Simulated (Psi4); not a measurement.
# BHO2 (oxoborinic acid) at revPBE/def2-TZVPP

Aim: the vertical ionisation energy of BHO2 (oxoborinic acid) at revPBE/def2-TZVPP, from 2 runs. 

The results are computed with Psi4 1.11.

## Step 1: Starting point

BHO2: 4 atoms, total charge 0, spin state singlet. SMILES: `O=BO`. Geometry: relaxed at PBE0-D4/def2-TZVP.

Bond lengths: O1–B2 1.210 Å, B2–O3 1.322 Å, O3–H4 0.960 Å. Angles: O1–B2–O3 177.5°, B2–O3–H4 117.0°.

## Step 2: Energy and gradient at revPBE/def2-TZVPP

Contents of bho2.xyz:

```xyz
4
BHO2
O     -1.555100     0.523500     0.428500
B     -0.423900     0.132000     0.248600
O      0.816700    -0.302000     0.108600
H      1.162300    -0.353500    -0.785700
```

Contents of run.py:

```python
import psi4

psi4.set_memory('1600 MB')
psi4.set_num_threads(1)
psi4.core.set_output_file('psi4.out', False)

with open('bho2.xyz') as f:
    atoms = ''.join(f.readlines()[2:])
molecule = psi4.geometry('0 1\n' + atoms + 'symmetry c1')

options = {'basis': 'def2-TZVPP', 'puream': True, 'e_convergence': 1e-09, 'd_convergence': 1e-08, 'scf_type': 'pk', 'dft_radial_points': 99, 'dft_spherical_points': 590}
psi4.set_options(options)

energy_value, wavefunction = psi4.gradient('revpbe', return_wfn=True)
psi4.oeprop(wavefunction, 'DIPOLE', 'MAYER_INDICES', 'MULLIKEN_CHARGES')
print('gradient / Eh bohr^-1')
print(energy_value.np.round(6))
print(f'energy = {wavefunction.energy():.10f} Eh')
```

The run is started by

```console
$ python run.py
```

psi4.out:

```text
[...]
  Running in c1 symmetry.
[...]
  Nuclear repulsion =   54.005576575383920
[...]
  Multiplicity = 1
[...]
  Nalpha       = 11
  Nbeta        = 11
[...]
    Number of basis functions: 107
[...]
   @RKS iter   1:  -175.62503417137125   -2.35842e-01   9.81330e-03 DIIS/ADIIS
[...]
   @RKS iter  12:  -176.00771212587568   -4.26326e-13   9.78193e-10 DIIS
[...]
    Orbital Energies [Eh]
    ---------------------
    Doubly Occupied:
       1A    -18.834875     2A    -18.744532     3A     -6.561238
       4A     -1.001724     5A     -0.887723     6A     -0.565378
       7A     -0.406863     8A     -0.377242     9A     -0.350607
      10A     -0.294998    11A     -0.282769
[...]
  @RKS Final Energy:  -176.00771212587568
   => Energetics <=
    Nuclear Repulsion Energy =             54.0055765753839196
    One-Electron Energy =                -347.8295815230173957
    Two-Electron Energy =                 139.4293568016895506
    DFT Exchange-Correlation Energy =     -21.6130639799317805
    Empirical Dispersion Energy =           0.0000000000000000
    VV10 Nonlocal Energy =                  0.0000000000000000
    Total Energy =                       -176.0077121258756847
[...]
  -Total Gradient:
     Atom            X                  Y                   Z
    ------   -----------------  -----------------  -----------------
       1        0.025830003826    -0.008884430984    -0.004781866469
       2       -0.010492736769     0.003469307474     0.003658313697
       3       -0.012484066487     0.004987590616    -0.006230965868
       4       -0.002853174063     0.000427512221     0.007354654072
[...]
 Multipole Moments:
 ------------------------------------------------------------------------------------
     Multipole            Electronic (a.u.)      Nuclear  (a.u.)        Total (a.u.)
 ------------------------------------------------------------------------------------
 L = 1.  Multiply by 2.5417464519 to convert [e a0] to [Debye]
 Dipole X            :         -0.2933954            1.4880401            1.1946447
 Dipole Y            :          0.0880696           -0.4555203           -0.3674508
 Dipole Z            :          0.2125297           -0.9694934           -0.7569637
 Magnitude           :                                                    1.4612290
[...]
  Mulliken Charges: (a.u.)
   Center  Symbol    Alpha    Beta     Spin     Total
       1     O     4.10111  4.10111  0.00000 -0.20222
       2     B     2.39212  2.39212  0.00000  0.21577
       3     O     4.12428  4.12428  0.00000 -0.24855
       4     H     0.38250  0.38250  0.00000  0.23501
   Total alpha = 11.00000, Total beta = 11.00000, Total charge = -0.00000
  Mayer Bond Indices:
[...]
```

Standard output:

```text
gradient / Eh bohr^-1
[[ 0.02583  -0.008884 -0.004782]
 [-0.010493  0.003469  0.003658]
 [-0.012484  0.004988 -0.006231]
 [-0.002853  0.000428  0.007355]]
energy = -176.0077121259 Eh
```

It took 12 s on 1 thread of AMD EPYC 9B45 (Zen 5), shared host; peak memory 0.58 GiB.

## Step 3: The doublet cation

Contents of job.json:

```json
{
  "schema_name": "qcschema_input",
  "schema_version": 1,
  "molecule": {
    "schema_name": "qcschema_molecule",
    "schema_version": 2,
    "symbols": ["O", "B", "O", "H"],
    "geometry": [-2.9387131, 0.98927163, 0.80974764, -0.8010549, 0.24944385, 0.46978591, 1.54333933, -0.57069729, 0.20522426, 2.19642867, -0.66801819, -1.48475782],
    "molecular_charge": 1,
    "molecular_multiplicity": 2,
    "fix_symmetry": "c1",
    "fix_com": true,
    "fix_orientation": true
  },
  "driver": "gradient",
  "model": {
    "method": "revpbe",
    "basis": "def2-TZVPP"
  },
  "keywords": {
    "reference": "uks",
    "puream": true,
    "e_convergence": 1e-09,
    "d_convergence": 1e-08,
    "scf_type": "pk",
    "dft_radial_points": 99,
    "dft_spherical_points": 590,
    "maxiter": 100,
    "scf_properties": ["WIBERG_LOWDIN_INDICES", "MULLIKEN_CHARGES", "QUADRUPOLE"]
  }
}
```

The run is started by

```console
$ psi4 --qcschema job.json -n 1 --memory 1600MB
```

stdout:

```text
[...]
  Running in c1 symmetry.
[...]
  Nuclear repulsion =   54.005576512366055
[...]
  Multiplicity = 2
[...]
  Nalpha       = 11
  Nbeta        = 10
[...]
    Number of basis functions: 107
[...]
   @UKS iter   1:  -175.41988778377998   -3.06954e-02   6.06920e-03 ADIIS/DIIS
[...]
   @UKS iter  14:  -175.56565231623108   -2.64322e-12   1.85979e-09 DIIS
[...]
   @S^2 Observed:                7.568733081E-01
[...]
  @UKS Final Energy:  -175.56565231623108
   => Energetics <=
    Nuclear Repulsion Energy =             54.0055765123660549
    One-Electron Energy =                -340.2012670107073973
    Two-Electron Energy =                 131.8927653751449043
    DFT Exchange-Correlation Energy =     -21.2627271930346744
    Empirical Dispersion Energy =           0.0000000000000000
    VV10 Nonlocal Energy =                  0.0000000000000000
    Total Energy =                       -175.5656523162310805
[...]
 Multipole Moments:
 ------------------------------------------------------------------------------------
     Multipole            Electronic (a.u.)      Nuclear  (a.u.)        Total (a.u.)
 ------------------------------------------------------------------------------------
 L = 1.  Multiply by 2.5417464519 to convert [e a0] to [Debye]
 Dipole X            :         13.1543487          -12.9718360            0.1825127
 Dipole Y            :         -3.9678607            3.9277958           -0.0400649
 Dipole Z            :         -9.2977629            8.9839469           -0.3138159
 Magnitude           :                                                    0.3652349
 L = 2.  Multiply by 1.3450342976 to convert [e a0^2] to [Debye ang]
 Quadrupole XX       :       -104.2062008           96.1761914           -8.0300093
 Quadrupole XY       :         32.3793765          -32.7700660           -0.3906895
[...]
  Mulliken Charges: (a.u.)
   Center  Symbol    Alpha    Beta     Spin     Total
       1     O     4.24292  3.54015  0.70277  0.21694
       2     B     2.27866  2.30093 -0.02228  0.42041
       3     O     4.13564  3.81237  0.32327  0.05199
       4     H     0.34279  0.34655 -0.00376  0.31066
   Total alpha = 11.00000, Total beta = 10.00000, Total charge =  1.00000
  Wiberg Bond Indices using Orthogonal Lowdin Orbitals:
  Total Bond Index:
  Irrep: 1 Size: 4 x 4
[...]
  -Total Gradient:
     Atom            X                  Y                   Z
    ------   -----------------  -----------------  -----------------
       1        0.097294704207    -0.033567830387    -0.016766351608
       2       -0.108097243427     0.037596081254     0.014911982068
       3        0.026418125976    -0.007593887706    -0.023288864226
       4       -0.015616018950     0.003565795778     0.025143184846
[...]
```

The result, in JSON:

```text
{
 "driver": "gradient",
 "model": {
  "method": "revpbe",
  "basis": "def2-TZVPP"
 },
 "success": true,
 "return_result": [0.09729470420695102, -0.03356783038736991, -0.016766351607934687, -0.10809724342713606, 0.03759608125354882, 0.014911982067818793, 0.02641812597550497, -0.0075938877063981974, -0.02328886422593296, -0.01561601894977005, 0.003565795778046138, 0.02514318484633321],
 "properties": {
  "calcinfo_nbasis": 107,
  "calcinfo_nmo": 107,
  "calcinfo_nalpha": 11,
  "calcinfo_nbeta": 10,
  "calcinfo_natom": 4,
  "nuclear_repulsion_energy": 54.005576512366055,
  "return_energy": -175.56565231623108,
  "return_gradient": [0.09729470420695102, -0.03356783038736991, -0.016766351607934687, -0.10809724342713606, 0.03759608125354882, 0.014911982067818793, 0.02641812597550497, -0.0075938877063981974, -0.02328886422593296, -0.01561601894977005, 0.003565795778046138, 0.02514318484633321],
  "scf_one_electron_energy": -340.2012670107074,
  "scf_two_electron_energy": 131.8927653751449,
  "scf_xc_energy": -21.262727193034674,
  "scf_dipole_moment": [0.18251272041698208, -0.04006489109315492, -0.3138159234731752],
  "scf_total_energy": -175.56565231623108,
  "scf_total_gradient": [0.09729470420695102, -0.03356783038736991, -0.016766351607934687, -0.10809724342713606, 0.03759608125354882, 0.014911982067818793, 0.02641812597550497, -0.0075938877063981974, -0.02328886422593296, -0.01561601894977005, 0.003565795778046138, 0.02514318484633321],
  "scf_iterations": 14
 }
}
```

Wall time 18 s (1 thread of AMD EPYC 9B45 (Zen 5), shared host); peak memory 0.58 GiB.

## Step 4: Summary of results

Level: revPBE/def2-TZVPP.

```
                                          quantity          value
                        singlet BHO2: total energy  -176.00771 Eh
                       singlet BHO2: dipole moment         3.71 D
                         singlet BHO2: HOMO energy       -7.69 eV
                         singlet BHO2: LUMO energy       -1.27 eV
                       singlet BHO2: HOMO–LUMO gap        6.42 eV
            singlet BHO2: largest force on an atom     1.426 eV/Å
                      doublet cation: total energy  -175.56565 Eh
doublet cation: HOMO energy (highest over α and β)      -17.28 eV
 doublet cation: LUMO energy (lowest over α and β)      -16.33 eV
                              doublet cation: ⟨S²⟩          0.757
          doublet cation: largest force on an atom     5.935 eV/Å
vertical ionisation energy (to the doublet cation)      12.029 eV
```

What this shows: The vertical ionisation energy comes to 12.03 eV (1161 kJ/mol). The largest force (singlet BHO2) is 1.43 eV/Å: the shape isn't a stationary point for this species at this level. −ε(HOMO) before ionisation, 7.69 eV, is 4.33 eV below this ionisation energy. Mulliken charges (singlet BHO2) run from -0.25 on O3 to +0.24 on H4; they depend strongly on the basis. Mulliken charges (doublet cation) run from +0.05 on O3 to +0.42 on B2.
